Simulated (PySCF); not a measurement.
# PH⁺: basis, grid and Hamiltonian, part 2 of 2

PySCF 2.14.0; each run moves one setting of the base script, with the edits that it forces.

## 4. Crenbl (core potential on, X2C off)

Run 2 changes basis set: jorge-dzp-dkh → crenbl; core potential: off → on; spin-free X2C: on → off. The core potential changes with it: totals don't compare.

input.py

```python
from pyscf import gto, scf, mcscf

mol = gto.M(
    atom='P 0 0 0; H 0 0 1.337',
    basis='crenbl',
    ecp={'P': 'crenbl'},
    charge=1,
    spin=1,
    verbose=4,
)
mf = scf.ROHF(mol)
mf.kernel()
mc = mcscf.CASSCF(mf, 5, 5)
mc.kernel()
mc.analyze()
mf.dip_moment()
print('orbital energies (hartree):', mf.mo_energy[..., max(0, mol.nelec[1]-3):mol.nelec[0]+3].round(4))
```

Launch:

```bash
$ OMP_NUM_THREADS=1 python input.py
```

Output:

```text
[... 4 set-up lines left out, the same as in an earlier log ...]
[INPUT] num. electrons = 5
[... 8 set-up lines left out, the same as in an earlier log ...]
nuclear repulsion = 1.97897236694091
number of shells = 12
number of NR pGTOs = 20
number of NR cGTOs = 20
basis = crenbl
ecp = {'P': 'crenbl'}
[... 15 set-up lines left out, the same as in an earlier log ...]
num. doubly occ = 2  num. singly occ = 1
[... 1 set-up line left out, the same as in an earlier log ...]
init E= 2.27589663388425

WARN: HOMO -0.185726450204657 >= LUMO -0.185726450204663

cycle= 1 E= -6.45485743117098  delta_E= -8.73  |g|= 0.544  |ddm|= 1.75
  HOMO = -0.554034956898168  LUMO = -0.397388255185793  gap/eV = 4.26257
cycle= 2 E= -6.52814189097577  delta_E= -0.0733  |g|= 0.0298  |ddm|= 0.596
  HOMO = -0.474610277424185  LUMO = -0.324321301952441  gap/eV = 4.08957
cycle= 3 E= -6.52857202763256  delta_E= -0.00043  |g|= 0.00481  |ddm|= 0.0388
  HOMO = -0.476513133155117  LUMO = -0.325808110931319  gap/eV = 4.10089
cycle= 4 E= -6.5285829740397  delta_E= -1.09e-05  |g|= 0.000581  |ddm|= 0.00954
  HOMO = -0.476288368364005  LUMO = -0.325609854520972  gap/eV = 4.10017
cycle= 5 E= -6.52858317955182  delta_E= -2.06e-07  |g|= 7.14e-05  |ddm|= 0.0014
  HOMO = -0.476316956620052  LUMO = -0.325628131742314  gap/eV = 4.10045
cycle= 6 E= -6.52858318317777  delta_E= -3.63e-09  |g|= 8.34e-06  |ddm|= 0.00018
  HOMO = -0.476316462791442  LUMO = -0.325628526164839  gap/eV = 4.10043
cycle= 7 E= -6.52858318323492  delta_E= -5.71e-11  |g|= 9.13e-07  |ddm|= 2.1e-05
  HOMO = -0.476316241674625  LUMO = -0.325628310733574  gap/eV = 4.10043
Extra cycle  E= -6.52858318323551  delta_E= -5.9e-13  |g|= 2.64e-07  |ddm|= 1.54e-06
converged SCF energy = -6.52858318323551

******** <class 'pyscf.mcscf.mc1step.CASSCF'> ********
CAS (3e+2e, 5o), ncore = 0, nvir = 15
max_cycle_macro = 50
max_cycle_micro = 4
conv_tol = 1e-07
conv_tol_grad = None
orbital rotation max_stepsize = 0.02
orbital rotation threshold for CI restart = 0.01
augmented hessian ah_max_cycle = 30
augmented hessian ah_conv_tol = 1e-12
augmented hessian ah_linear dependence = 1e-14
augmented hessian ah_level shift = 1e-08
augmented hessian ah_start_tol = 2.5
augmented hessian ah_start_cycle = 3
augmented hessian ah_grad_trust_region = 3
kf_trust_region = 3
kf_interval = 4
ci_response_space = 4
ci_grad_trust_region = 3
with_dep4 0
natorb = False
canonicalization = True
sorting_mo_energy = False
ao2mo_level = 2
internal_rotation = False
******** <class 'pyscf.fci.direct_spin1.FCISolver'> ********
max. cycles = 50
conv_tol = 1e-08
davidson only = False
linear dependence = 1e-12
level shift = 0.001
max iter space = 12
nroots = 1
pspace_size = 400
spin = None
CASCI E = -6.54556778516209  S^2 = 0.7500000
Set conv_tol_grad to 0.000316228
macro iter   1 ( 21 JK    4 micro), CASSCF E = -6.55783527456327  dE = -1.22674894e-02  S^2 = 0.7500000
               |grad[o]|=0.0186  |grad[c]|=0.0158  |ddm|=0.025  |maxRot[o]|=0.312
macro iter   2 ( 18 JK    4 micro), CASSCF E = -6.56285203799699  dE = -5.01676343e-03  S^2 = 0.7500000
               |grad[o]|=0.0162  |grad[c]|=0.00761  |ddm|=0.00484  |maxRot[o]|=0.241
macro iter   3 (  3 JK    1 micro), CASSCF E = -6.56285319760154  dE = -1.15960455e-06  S^2 = 0.7500000
               |grad[o]|=0.000584  |grad[c]|=7.3e-05  |ddm|=7.34e-05  |maxRot[o]|=0.0029
macro iter   4 (  3 JK    1 micro), CASSCF E = -6.56285319834301  dE = -7.41467332e-10  S^2 = 0.7500000
               |grad[o]|=4.12e-05  |grad[c]|=1.12e-05  |ddm|=1.37e-05  |maxRot[o]|=6.14e-05
1-step CASSCF converged in   4 macro ( 45 JK  10 micro) steps
CASSCF canonicalization
Density matrix diagonal elements [1.97194736 1.96132704 1.         0.03848475 0.02824086]
CASSCF energy = -6.56285319834301
CASCI E = -6.56285319834301  E(CI) = -8.54182556528392  S^2 = 0.7500000
Natural occ [1.97593281 1.9576041  1.         0.03848475 0.02797835]
Natural orbital (expansion on meta-Lowdin AOs) in CAS space
               #1        #2        #3        #4        #5
0 P 3s           0.41313  -0.76601  -0.00000   0.00000  -0.13508
0 P 4s          -0.07344  -0.11201   0.00000  -0.00000   0.01588
0 P 5s          -0.16498   0.32727  -0.00000   0.00000   0.20652
0 P 6s          -0.11517   0.07345  -0.00000   0.00000   0.11288
0 P 3px          0.00000  -0.00000   0.19296   0.10442  -0.00000
0 P 3py          0.10556   0.10852   0.00000  -0.00000  -0.18806
0 P 3pz         -0.00000   0.00000  -0.40709   0.85431   0.00000
0 P 4px         -0.00000  -0.00000   0.88518   0.39054   0.00000
0 P 4py         -0.26263  -0.42264   0.00000  -0.00000   0.70501
0 P 4pz          0.00000  -0.00000   0.06951  -0.30881  -0.00000
0 P 5px         -0.00000  -0.00000  -0.06122  -0.09896  -0.00000
0 P 5py         -0.14705  -0.04473  -0.00000   0.00000   0.21833
0 P 5pz         -0.00000   0.00000  -0.05443   0.03318   0.00000
0 P 6px          0.00000   0.00000  -0.04257   0.02125  -0.00000
0 P 6py         -0.05844  -0.01168   0.00000   0.00000   0.06809
0 P 6pz          0.00000  -0.00000   0.01259   0.00381  -0.00000
1 H 1s           0.82211   0.29099   0.00000  -0.00000   0.43196
1 H 2s           0.00770  -0.08448  -0.00000   0.00000  -0.32196
1 H 3s           0.03852   0.01665   0.00000   0.00000  -0.22317
1 H 4s          -0.02959  -0.05958  -0.00000   0.00000  -0.03677
<mo_coeff-mcscf|mo_coeff-hf>  1      1        0.99999122
<mo_coeff-mcscf|mo_coeff-hf>  2      2        0.99998863
<mo_coeff-mcscf|mo_coeff-hf>  3      3        0.99999947
<mo_coeff-mcscf|mo_coeff-hf>  4      4        0.94810363
<mo_coeff-mcscf|mo_coeff-hf>  5      5        0.78067497
<mo_coeff-mcscf|mo_coeff-hf>  5      10      -0.52427982
<mo_coeff-mcscf|mo_coeff-hf>  6      5        0.43468601
<mo_coeff-mcscf|mo_coeff-hf>  6      6        0.89025552
<mo_coeff-mcscf|mo_coeff-hf>  7      7        0.97320612
<mo_coeff-mcscf|mo_coeff-hf>  8      9        0.94810366
<mo_coeff-mcscf|mo_coeff-hf>  9      8        0.99999947
<mo_coeff-mcscf|mo_coeff-hf>  10     5        0.41652745
<mo_coeff-mcscf|mo_coeff-hf>  10     10       0.83341400
<mo_coeff-mcscf|mo_coeff-hf>  11     11       0.99308580
<mo_coeff-mcscf|mo_coeff-hf>  12     12       1.00000000
<mo_coeff-mcscf|mo_coeff-hf>  13     13       1.00000000
<mo_coeff-mcscf|mo_coeff-hf>  14     14       0.99999386
<mo_coeff-mcscf|mo_coeff-hf>  15     15       0.99999393
<mo_coeff-mcscf|mo_coeff-hf>  16     16       0.99999979
<mo_coeff-mcscf|mo_coeff-hf>  17     17       0.99999996
<mo_coeff-mcscf|mo_coeff-hf>  18     18       1.00000000
<mo_coeff-mcscf|mo_coeff-hf>  19     19       0.99999998
<mo_coeff-mcscf|mo_coeff-hf>  20     20       1.00000000
** Largest CI components **
  [alpha occ-orbitals] [beta occ-orbitals]            CI coefficient
  [0 1 2]              [0 1]                           0.982795132604
 ** Mulliken pop on meta-lowdin orthogonal AOs  **
 ** Mulliken pop  **
pop of  0 P 3s            1.48644
pop of  0 P 4s            0.03522
pop of  0 P 5s            0.26464
pop of  0 P 6s            0.03712
pop of  0 P 3px           0.03765
pop of  0 P 3py           0.04606
pop of  0 P 3pz           0.19381
pop of  0 P 4px           0.78941
pop of  0 P 4py           0.49987
pop of  0 P 4pz           0.00850
pop of  0 P 5px           0.00412
pop of  0 P 5py           0.04798
pop of  0 P 5pz           0.00300
pop of  0 P 6px           0.00183
pop of  0 P 6py           0.00715
pop of  0 P 6pz           0.00016
pop of  1 H 1s            1.50646
pop of  1 H 2s            0.01699
pop of  1 H 3s            0.00487
pop of  1 H 4s            0.00872
 ** Mulliken atomic charges  **
charge of    0P =      1.53703
charge of    1H =     -0.53703
Mulliken spin population analysis on meta-Lowdin AOs:
 ** Mulliken pop on meta-lowdin orthogonal AOs  **
 ** Mulliken pop  **
pop of  0 P 3s            0.00587
pop of  0 P 4s            0.00006
pop of  0 P 5s            0.00347
pop of  0 P 6s            0.00109
pop of  0 P 3px           0.03714
pop of  0 P 3py           0.00119
pop of  0 P 3pz           0.16532
pop of  0 P 4px           0.78164
pop of  0 P 4py           0.00984
pop of  0 P 4pz           0.00482
pop of  0 P 5px           0.00374
pop of  0 P 5py           0.00225
pop of  0 P 5pz           0.00296
pop of  0 P 6px           0.00181
pop of  0 P 6py           0.00028
pop of  0 P 6pz           0.00016
pop of  1 H 1s           -0.02289
pop of  1 H 2s            0.00067
pop of  1 H 3s            0.00063
pop of  1 H 4s           -0.00005
 ** Mulliken atomic charges  **
charge of    0P =      3.97836
charge of    1H =      1.02164
spop of 0 P 3s          0.00587
spop of 0 P 4s          0.00006
spop of 0 P 5s          0.00347
spop of 0 P 6s          0.00109
spop of 0 P 3px         0.03714
spop of 0 P 3py         0.00119
spop of 0 P 3pz         0.16532
spop of 0 P 4px         0.78164
spop of 0 P 4py         0.00984
spop of 0 P 4pz         0.00482
spop of 0 P 5px         0.00374
spop of 0 P 5py         0.00225
spop of 0 P 5pz         0.00296
spop of 0 P 6px         0.00181
spop of 0 P 6py         0.00028
spop of 0 P 6pz         0.00016
spop of 1 H 1s         -0.02289
spop of 1 H 2s          0.00067
spop of 1 H 3s          0.00063
spop of 1 H 4s         -0.00005
Mulliken atomic spins:
spin of  0P =      1.02164
spin of  1H =     -0.02164

WARN: System has nonzero charge 1; the dipole moment is origin-dependent.
Location of origin: [0. 0. 0.]

Dipole moment(X, Y, Z, Debye): -0.00000, -0.00000,  1.57853
orbital energies (hartree): [-1.1354 -0.7735 -0.4763 -0.3256 -0.0636  0.1264]
```

It took 0.59 s on 1 thread of AMD EPYC 9R45, shared host.

This run: E(SCF) = -6.528583 Eh, 7 cycles, E(CAS) − E(SCF) = -0.03427 Eh.

Natural occupations of the active orbitals: 1.98, 1.96, 1.00, 0.04, 0.03. All lie within 0.1 of a whole number.

## 5. Cc-pvdz (X2C off)

Run 3 changes basis set: jorge-dzp-dkh → cc-pvdz; spin-free X2C: on → off.

input.py

```python
from pyscf import gto, scf, mcscf

mol = gto.M(
    atom='P 0 0 0; H 0 0 1.337',
    basis='cc-pvdz',
    charge=1,
    spin=1,
    verbose=4,
)
mf = scf.ROHF(mol)
mf.kernel()
mc = mcscf.CASSCF(mf, 5, 5)
mc.kernel()
mc.analyze()
mf.dip_moment()
print('orbital energies (hartree):', mf.mo_energy[..., max(0, mol.nelec[1]-3):mol.nelec[0]+3].round(4))
```

Launch:

```bash
$ OMP_NUM_THREADS=1 python input.py
```

Output:

```text
[... 14 set-up lines left out, the same as in an earlier log ...]
number of shells = 8
number of NR pGTOs = 48
number of NR cGTOs = 23
basis = cc-pvdz
[... 18 set-up lines left out, the same as in an earlier log ...]
init E= -340.998881995082

WARN: HOMO -0.170598022274742 >= LUMO -0.170598022274746

cycle= 1 E= -340.877693845079  delta_E= 0.121  |g|= 0.284  |ddm|= 0.87
  HOMO = -0.538010997871699  LUMO = -0.380109644992111  gap/eV = 4.29671
cycle= 2 E= -340.921865083734  delta_E= -0.0442  |g|= 0.0445  |ddm|= 0.433
  HOMO = -0.474530320695367  LUMO = -0.322271632668202  gap/eV = 4.14317
cycle= 3 E= -340.922343802222  delta_E= -0.000479  |g|= 0.00757  |ddm|= 0.0314
  HOMO = -0.473034026788413  LUMO = -0.320762604875383  gap/eV = 4.14352
cycle= 4 E= -340.922377002489  delta_E= -3.32e-05  |g|= 0.0014  |ddm|= 0.00886
  HOMO = -0.473259656166324  LUMO = -0.320981135266792  gap/eV = 4.14371
cycle= 5 E= -340.922378347964  delta_E= -1.35e-06  |g|= 0.000136  |ddm|= 0.002
  HOMO = -0.473300558730832  LUMO = -0.321009382679494  gap/eV = 4.14405
cycle= 6 E= -340.922378361526  delta_E= -1.36e-08  |g|= 1.89e-05  |ddm|= 0.000227
  HOMO = -0.473299433329069  LUMO = -0.321008839703764  gap/eV = 4.14404
cycle= 7 E= -340.922378361845  delta_E= -3.18e-10  |g|= 2.99e-06  |ddm|= 4.37e-05
  HOMO = -0.47329976790896  LUMO = -0.321009139631317  gap/eV = 4.14404
Extra cycle  E= -340.922378361853  delta_E= -8.01e-12  |g|= 1.03e-06  |ddm|= 5.24e-06
converged SCF energy = -340.922378361853

******** <class 'pyscf.mcscf.mc1step.CASSCF'> ********
CAS (3e+2e, 5o), ncore = 5, nvir = 13
max_cycle_macro = 50
max_cycle_micro = 4
conv_tol = 1e-07
conv_tol_grad = None
orbital rotation max_stepsize = 0.02
orbital rotation threshold for CI restart = 0.01
augmented hessian ah_max_cycle = 30
augmented hessian ah_conv_tol = 1e-12
augmented hessian ah_linear dependence = 1e-14
augmented hessian ah_level shift = 1e-08
augmented hessian ah_start_tol = 2.5
augmented hessian ah_start_cycle = 3
augmented hessian ah_grad_trust_region = 3
kf_trust_region = 3
kf_interval = 4
ci_response_space = 4
ci_grad_trust_region = 3
with_dep4 0
natorb = False
canonicalization = True
sorting_mo_energy = False
ao2mo_level = 2
internal_rotation = False
******** <class 'pyscf.fci.direct_spin1.FCISolver'> ********
max. cycles = 50
conv_tol = 1e-08
davidson only = False
linear dependence = 1e-12
level shift = 0.001
max iter space = 12
nroots = 1
pspace_size = 400
spin = None
CASCI E = -340.937578879915  S^2 = 0.7500000
Set conv_tol_grad to 0.000316228
macro iter   1 ( 21 JK    4 micro), CASSCF E = -340.955867030113  dE = -1.82881502e-02  S^2 = 0.7500000
               |grad[o]|=0.0247  |grad[c]|=0.0204  |ddm|= 0.05  |maxRot[o]|=0.309
macro iter   2 ( 16 JK    4 micro), CASSCF E = -340.958862274103  dE = -2.99524399e-03  S^2 = 0.7500000
               |grad[o]|=0.0181  |grad[c]|=0.00579  |ddm|=0.0081  |maxRot[o]|=0.151
macro iter   3 (  3 JK    1 micro), CASSCF E = -340.958864839846  dE = -2.56574299e-06  S^2 = 0.7500000
               |grad[o]|=0.00043  |grad[c]|=0.00109  |ddm|=0.000254  |maxRot[o]|=0.00539
macro iter   4 (  3 JK    1 micro), CASSCF E = -340.958865754312  dE = -9.14465602e-07  S^2 = 0.7500000
               |grad[o]|=0.000168  |grad[c]|=0.000677  |ddm|=0.000172  |maxRot[o]|=0.00337
macro iter   5 (  3 JK    1 micro), CASSCF E = -340.958866106509  dE = -3.52197617e-07  S^2 = 0.7500000
               |grad[o]|=0.000108  |grad[c]|=0.000419  |ddm|=0.00011  |maxRot[o]|=0.00209
macro iter   6 (  3 JK    1 micro), CASSCF E = -340.958866240611  dE = -1.34101413e-07  S^2 = 0.7500000
               |grad[o]|=6.64e-05  |grad[c]|=0.000258  |ddm|=8.02e-05  |maxRot[o]|=0.00129
macro iter   7 (  3 JK    1 micro), CASSCF E = -340.958866290609  dE = -4.99986186e-08  S^2 = 0.7500000
               |grad[o]|=4.1e-05  |grad[c]|=0.000161  |ddm|=5.03e-05  |maxRot[o]|=0.000772
1-step CASSCF converged in   7 macro ( 52 JK  13 micro) steps
CASSCF canonicalization
Density matrix diagonal elements [1.97551499 1.94417725 1.         0.05747863 0.02282912]
CASSCF energy = -340.958866290609
CASCI E = -340.958866290609  E(CI) = -8.58262256913537  S^2 = 0.7500000
Natural occ [1.98440256 1.9353478  1.         0.05747863 0.02277101]
Natural orbital (expansion on meta-Lowdin AOs) in CAS space
               #1        #2        #3        #4        #5
0 P 1s          -0.01446   0.01533   0.00000   0.00000   0.00169
0 P 2s           0.15208  -0.16650  -0.00000  -0.00000  -0.01696
0 P 3s           0.54657  -0.75460   0.00000  -0.00000  -0.27995
0 P 4s          -0.07228   0.02291  -0.00000   0.00000  -0.05344
0 P 2px          0.00000   0.00000  -0.00005  -0.00658   0.00000
0 P 2py         -0.00000   0.00000  -0.00576   0.00005  -0.00000
0 P 2pz         -0.01380   0.00046  -0.00000  -0.00000   0.00159
0 P 3px         -0.00000  -0.00000   0.00791   0.92351  -0.00000
0 P 3py          0.00000   0.00000   0.99713  -0.00733   0.00000
0 P 3pz          0.49346   0.58987  -0.00000  -0.00000  -0.61620
0 P 4px          0.00000  -0.00000  -0.00049  -0.21308  -0.00000
0 P 4py         -0.00000   0.00000  -0.06199   0.00169  -0.00000
0 P 4pz         -0.07931  -0.06601  -0.00000   0.00000   0.05716
0 P 3dxy         0.00010   0.00023   0.00000  -0.00000  -0.00262
0 P 3dyz         0.00000  -0.00000   0.03792   0.00250  -0.00000
0 P 3dz^2        0.07179   0.05189   0.00000   0.00000   0.11369
0 P 3dxz        -0.00000   0.00000   0.00030  -0.31539   0.00000
0 P 3dx2-y2     -0.00616  -0.01433  -0.00000   0.00000   0.16482
1 H 1s           0.63488   0.21419  -0.00000   0.00000   0.67830
1 H 2s          -0.10178  -0.01821  -0.00000  -0.00000  -0.15797
1 H 2px          0.00000  -0.00000   0.00015  -0.04641   0.00000
1 H 2py         -0.00000   0.00000   0.01874   0.00037   0.00000
1 H 2pz         -0.06401  -0.02619   0.00000   0.00000  -0.10181
<mo_coeff-mcscf|mo_coeff-hf>  1      1        0.99999997
<mo_coeff-mcscf|mo_coeff-hf>  2      2        0.99998362
<mo_coeff-mcscf|mo_coeff-hf>  3      3        0.99999995
<mo_coeff-mcscf|mo_coeff-hf>  4      5        0.99999999
<mo_coeff-mcscf|mo_coeff-hf>  5      4        0.99995340
<mo_coeff-mcscf|mo_coeff-hf>  6      6        0.99992078
<mo_coeff-mcscf|mo_coeff-hf>  7      7        0.99984392
<mo_coeff-mcscf|mo_coeff-hf>  8      8        0.99996157
<mo_coeff-mcscf|mo_coeff-hf>  9      9        0.89888980
<mo_coeff-mcscf|mo_coeff-hf>  9      15      -0.41581550
<mo_coeff-mcscf|mo_coeff-hf>  10     10       0.76279983
<mo_coeff-mcscf|mo_coeff-hf>  10     19       0.43507579
<mo_coeff-mcscf|mo_coeff-hf>  11     10       0.49176597
<mo_coeff-mcscf|mo_coeff-hf>  11     11       0.85507572
<mo_coeff-mcscf|mo_coeff-hf>  12     9        0.43697328
<mo_coeff-mcscf|mo_coeff-hf>  12     15       0.84303744
<mo_coeff-mcscf|mo_coeff-hf>  13     12       0.96825833
<mo_coeff-mcscf|mo_coeff-hf>  14     13       0.99974383
<mo_coeff-mcscf|mo_coeff-hf>  15     14       0.94006979
<mo_coeff-mcscf|mo_coeff-hf>  16     17       0.74925430
<mo_coeff-mcscf|mo_coeff-hf>  16     19       0.45031562
<mo_coeff-mcscf|mo_coeff-hf>  17     16       0.99972664
<mo_coeff-mcscf|mo_coeff-hf>  18     18       1.00000000
<mo_coeff-mcscf|mo_coeff-hf>  19     17      -0.62192945
<mo_coeff-mcscf|mo_coeff-hf>  19     19       0.72282847
<mo_coeff-mcscf|mo_coeff-hf>  20     20       0.95690200
<mo_coeff-mcscf|mo_coeff-hf>  21     21       0.99939431
<mo_coeff-mcscf|mo_coeff-hf>  22     22       0.99999723
<mo_coeff-mcscf|mo_coeff-hf>  23     23       0.99324196
** Largest CI components **
  [alpha occ-orbitals] [beta occ-orbitals]            CI coefficient
  [0 1 2]              [0 1]                          -0.978925848957
  [0 2 3]              [0 3]                          -0.123590705298
 ** Mulliken pop on meta-lowdin orthogonal AOs  **
 ** Mulliken pop  **
pop of  0 P 1s            1.99997
pop of  0 P 2s            1.99583
pop of  0 P 3s            1.79458
pop of  0 P 4s            0.01164
pop of  0 P 2px           1.99990
pop of  0 P 2py           1.99997
pop of  0 P 2pz           1.99999
pop of  0 P 3px           0.04917
pop of  0 P 3py           0.99434
pop of  0 P 3pz           1.16573
pop of  0 P 4px           0.00262
pop of  0 P 4py           0.00384
pop of  0 P 4pz           0.02099
pop of  0 P 3dxy          0.00000
pop of  0 P 3dyz          0.00144
pop of  0 P 3dz^2         0.01574
pop of  0 P 3dxz          0.00572
pop of  0 P 3dx2-y2       0.00109
pop of  1 H 1s            0.90548
pop of  1 H 2s            0.02178
pop of  1 H 2px           0.00012
pop of  1 H 2py           0.00035
pop of  1 H 2pz           0.00970
 ** Mulliken atomic charges  **
charge of    0P =      0.93743
charge of    1H =      0.06257
Mulliken spin population analysis on meta-Lowdin AOs:
 ** Mulliken pop on meta-lowdin orthogonal AOs  **
 ** Mulliken pop  **
pop of  0 P 1s            0.00000
pop of  0 P 2s            0.00054
pop of  0 P 3s            0.02700
pop of  0 P 4s           -0.00037
pop of  0 P 2px           0.00000
pop of  0 P 2py           0.00003
pop of  0 P 2pz           0.00000
pop of  0 P 3px           0.00006
pop of  0 P 3py           0.98937
pop of  0 P 3pz           0.00745
pop of  0 P 4px           0.00000
pop of  0 P 4py           0.00382
pop of  0 P 4pz           0.00019
pop of  0 P 3dxy          0.00000
pop of  0 P 3dyz          0.00143
pop of  0 P 3dz^2        -0.00037
pop of  0 P 3dxz          0.00000
pop of  0 P 3dx2-y2       0.00003
pop of  1 H 1s           -0.02800
pop of  1 H 2s           -0.00116
pop of  1 H 2px           0.00000
pop of  1 H 2py           0.00035
pop of  1 H 2pz          -0.00039
 ** Mulliken atomic charges  **
charge of    0P =     13.97080
charge of    1H =      1.02920
spop of 0 P 1s          0.00000
spop of 0 P 2s          0.00054
spop of 0 P 3s          0.02700
spop of 0 P 4s         -0.00037
spop of 0 P 2px         0.00000
spop of 0 P 2py         0.00003
spop of 0 P 2pz         0.00000
spop of 0 P 3px         0.00006
spop of 0 P 3py         0.98937
spop of 0 P 3pz         0.00745
spop of 0 P 4px         0.00000
spop of 0 P 4py         0.00382
spop of 0 P 4pz         0.00019
spop of 0 P 3dxy        0.00000
spop of 0 P 3dyz        0.00143
spop of 0 P 3dz^2      -0.00037
spop of 0 P 3dxz        0.00000
spop of 0 P 3dx2-y2     0.00003
spop of 1 H 1s         -0.02800
spop of 1 H 2s         -0.00116
spop of 1 H 2px         0.00000
spop of 1 H 2py         0.00035
spop of 1 H 2pz        -0.00039
Mulliken atomic spins:
spin of  0P =      1.02920
spin of  1H =     -0.02920

WARN: System has nonzero charge 1; the dipole moment is origin-dependent.
Location of origin: [0. 0. 0.]

Dipole moment(X, Y, Z, Debye): -0.00000,  0.00000,  1.26904
orbital energies (hartree): [-5.7859 -1.1199 -0.7834 -0.4733 -0.321  -0.0647  0.1489]
```

Wall time 0.52 s (1 thread of AMD EPYC 9R45, shared host).

Result: E(SCF) = -340.922378 Eh, 7 cycles, E(CAS) − E(SCF) = -0.03649 Eh.

Natural occupations of the active orbitals: 1.98, 1.94, 1.00, 0.06, 0.02. All lie within 0.1 of a whole number.

## 6. Side by side

This closing draws on all 2 parts.

```csv
run,E(SCF) (hartree),from base (eV),cycles,functions,after the SCF
base,-341.734439,0,7,29,CASSCF correlation -0.990 eV
jorge-dzp (X2C off),-340.919000,not comparable,7,29,CASSCF correlation -0.994 eV
"crenbl (core potential on, X2C off)",-6.528583,not comparable,7,20,CASSCF correlation -0.933 eV
cc-pvdz (X2C off),-340.922378,not comparable,7,23,CASSCF correlation -0.993 eV
```

Wall time on 1 thread of AMD EPYC 9R45, shared host, start-up included: base 0.69 s; jorge-dzp (X2C off) 0.66 s; crenbl (core potential on, X2C off) 0.59 s; cc-pvdz (X2C off) 0.52 s.

Total energies from different bases, Hamiltonians or methods carry different errors, so properties are taken as differences within one set-up.
